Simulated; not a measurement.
# Relaxing Zr2Cd

Level of theory: DFT PBE, scalar-relativistic, plane waves, PAW. Cutoff 420 eV, Γ-centred k mesh, Gaussian smearing, no spin polarisation in the final step.

Zr2Cd was placed on the fluorite structure type (Fm-3m, No. 225), with Cd in place of Ca, Zr in place of F, at a guessed volume.

```xyz
3
Lattice="0.0000 3.2110 3.2110 3.2110 0.0000 3.2110 3.2110 3.2110 0.0000" Properties=species:S:1:pos:R:3 pbc="T T T"
Zr    1.6055    1.6055    1.6055
Zr    4.8166    4.8166    4.8166
Cd    0.0000    0.0000    0.0000
```

Cell and atoms relax at zero pressure; the relaxation can't lower the symmetry of the start. After a coarse first stage the cell is made exact in the group found at 0.06 Å.

The zero of energy is the elements' standard structures at the same level; no fitted shifts are applied.

Q: Describe the relaxed structure.

A: It keeps Fm-3m (No. 225). The result has the fluorite structure. Conventional cell: a = 6.744 Å. Zr has 4 Cd at 2.92 Å and 6 Zr at 3.37 Å; Cd has 8 Zr at 2.92 Å.

```xyz
3
Lattice="0.0000 3.3721 3.3721 3.3721 0.0000 3.3721 3.3721 3.3721 0.0000" Properties=species:S:1:pos:R:3 pbc="T T T"
Zr    1.6861    1.6861    1.6861
Zr    5.0582    5.0582    5.0582
Cd    0.0000    0.0000    0.0000
```

Q: What are its volume, energy, density and gap?

A: The volume per atom is 25.56 Å³. The density is 6.38 g/cm³ and the energy over the elements is 0.48 eV/atom. The gap on the 12×12×12 mesh is 0 eV (a metal).

The final run used a 12×12×12 mesh on its 3-atom cell and 0.10 eV smearing. For metals, differences of a few meV/atom aren't resolved. A later test with randomly moved atoms came back to it. The steps took roughly 18 core-seconds in all.

Cost: 5 runs of about 4.4 core-minutes in all, on Intel Xeon 6975P-C (Granite Rapids) (shared hosts).